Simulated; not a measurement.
C4H6, SMILES `C1=CCC1` (charge 0, multiplicity 1).

Method: the program with LC-ωPBE/cc-pVTZ // B3LYP-D3(BJ)/def2-TZVP.

Input:
```yaml
crystal:
  periodic: [false, false, false]
  atoms:
    - { symbol: C, position_ang: [0.466706, -1.042432, 0.000496] }
    - { symbol: C, position_ang: [1.135432, 0.112004, 0.052251] }
    - { symbol: C, position_ang: [-0.112063, 0.97184, 0.013771] }
    - { symbol: C, position_ang: [-0.898136, -0.385176, -0.047029] }
    - { symbol: H, position_ang: [0.771645, -2.081108, -0.006068] }
    - { symbol: H, position_ang: [2.187282, 0.362736, 0.103484] }
    - { symbol: H, position_ang: [-0.226201, 1.607101, -0.867332] }
    - { symbol: H, position_ang: [-0.304392, 1.572965, 0.905165] }
    - { symbol: H, position_ang: [-1.549225, -0.576038, 0.80888] }
    - { symbol: H, position_ang: [-1.47105, -0.541892, -0.963618] }
basis:
  gaussian: { orbitals: cc-pVTZ }
hamiltonian:
  xc: lc_wpbe
```

Output:

```
Functional definition: LC-wPBE
1016 factors; their error is unknown
340 factors; integrals over basis functions are off by at most 1.8e-5 eV
mean field evaluation 1: about -4239.4973 eV, gradient 3.8e1 eV
mean field evaluation 2: about -4241.2118 eV, gradient 2.7e1 eV
mean field evaluation 4: about -4242.8370 eV, gradient 5.1e-1 eV
mean field evaluation 8: about -4242.8196 eV, gradient 3.7e-1 eV
mean field evaluation 16: about -4242.8198 eV, gradient 2.5e-5 eV
mean field -4242.81980527 eV, -155.9207519570 hartree, gradient 2.5e-5 eV, S^2 0.000000; 0 other end points of the search recorded, 0 dependent functions left out
reference -4242.81980527 eV, -155.9207519572 hartree; 15, 15 occupied and 189, 189 virtual orbitals, 1016 factors
Total energy: -4242.81980527 eV, -155.9207519572 hartree
```
